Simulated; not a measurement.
Someone proposes this structure and relaxes it. Diphosphorus, multiplicity 1.

```xyz
2

P      0.9692    -0.0026    -0.0069
P     -0.9692     0.0026     0.0069
```
Charge 0, spin multiplicity 1.

Task: Where does a relaxation with PBE/def2-TZVP, unrestricted take it?

Result: After 3 energy evaluations the energy has fallen by 0.41 kcal/mol and the intended bonds are there. The end point (D∞h): minimum.

Final geometry:
```xyz
2

P      0.9528    -0.0026    -0.0068
P     -0.9528     0.0026     0.0068
```

No other multiplicity that converged ends lower. At the end point <S²> = 0.00. Bonds are judged by distance (1.2 times the sum of covalent radii, 1.32 for bridging hydrogen, 1.5 where pieces are held stiffly; atoms across a flat four-ring of two O, N, S or halogen bridges, and doubly bridged s-block atoms, are not joined).
